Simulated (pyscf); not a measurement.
This saddle point was located with ωB97X-D3(BJ)/def2-SVP in PySCF.

```xyz
8

O     -0.4002     1.0973     0.5282
Hf     0.3706    -0.8346     1.0001
F      1.2940    -1.7615     2.3956
F     -0.8606    -2.0672     0.2263
F      1.8754    -0.5053    -0.1384
H     -0.0315     1.9295     0.2092
H     -0.5642     0.9253     1.7072
H     -0.4982     0.2333     2.5082
```
Charge 0, spin multiplicity 1.

Surface: singlet, charge 0. Lowest wavenumbers (cm⁻¹): 1139i, 60, 153, 162, 183.

Q: Which two sides does it connect, and which bonds change?

A: HO–Hf(F)(F)–F + hydrogen (H₂) <-> water (H₂O) + F–HfH(F)–F, a four-centre exchange read from left to right: Hf–O, H–H broken and H–O, H–Hf formed. At ωB97M-D3(BJ)/def2-TZVP it lies +1.37 eV from the left side and -0.24 eV from the right (each side as separated species at their lowest minima found). On the product side the descent ends in an adduct with a Hf–O contact, 0.90 eV under the separated species and 0.55 eV under the saddle at ωB97X-D3(BJ)/def2-TZVP. At ωB97M-D3(BJ) the saddle lies under the separated products, which points to a path from their complex (located at ωB97X-D3(BJ) alone), and parting the products costs more than the saddle. What is counted as broken (Hf–O) persists as a longer contact in the product adduct; parting that adduct is a step of its own. At the saddle there is also a short H–Hf contact that neither side keeps. One saddle was located; it need not be the lowest between these sides. Elements past Kr carry the def2 core potentials, without spin-orbit coupling.
